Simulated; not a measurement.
CuAs: from a trial structure to a relaxed crystal

These are results of an electronic-structure code, DFT PBE, scalar-relativistic, plane waves, PAW, not measurements. Cutoff 420 eV, Γ-centred k mesh, Gaussian smearing, no spin polarisation in the final step.

CuAs was placed on the zinc blende structure type (F-43m, No. 216), with Cu in place of Zn, As in place of S, at a guessed volume.

```
CELL_PARAMETERS angstrom
0.00000 2.55417 2.55417
2.55417 0.00000 2.55417
2.55417 2.55417 0.00000
ATOMIC_POSITIONS crystal
Cu 0.00000 0.00000 0.00000
As 0.75000 0.75000 0.75000
```

Cell and atoms relax at zero pressure; the relaxation can't lower the symmetry of the start. After a coarse first stage the cell is made exact in the group found at 0.06 Å.

The zero of energy is the elements' standard structures at the same level; no fitted shifts are applied.

Problem. Which crystal results?

Solution. It keeps F-43m (No. 216). The result has the zinc blende structure. Conventional cell: a = 5.449 Å. Cu has 4 As at 2.36 Å; As is coordinated by 4 Cu at 2.36 Å.

```cif
data_structure
_symmetry_space_group_name_H-M 'F-43m'
_symmetry_Int_Tables_number 216
_cell_length_a 5.4487
_cell_length_b 5.4487
_cell_length_c 5.4487
_cell_angle_alpha 90.000
_cell_angle_beta 90.000
_cell_angle_gamma 90.000
_cell_volume 161.76
loop_
_atom_site_label
_atom_site_type_symbol
_atom_site_symmetry_multiplicity
_atom_site_Wyckoff_symbol
_atom_site_fract_x
_atom_site_fract_y
_atom_site_fract_z
_atom_site_occupancy
Cu1 Cu 4 a 0.00000 0.00000 0.00000 1
As1 As 4 c 0.25000 0.25000 0.25000 1
```

Problem. What are its volume, energy, density and gap?

Solution. The volume per atom is 20.22 Å³ and the density is 5.69 g/cm³. The energy over the elements is 0.29 eV/atom and the gap on the 18×18×18 mesh is 0 eV (a metal).

The final run used a 18×18×18 mesh on its 2-atom cell and 0.10 eV smearing. The k mesh leaves about 4 meV/atom of noise in metals. A structure relaxed within its symmetry needn't be a true minimum. The steps took of the order of 2.4 core-minutes in all.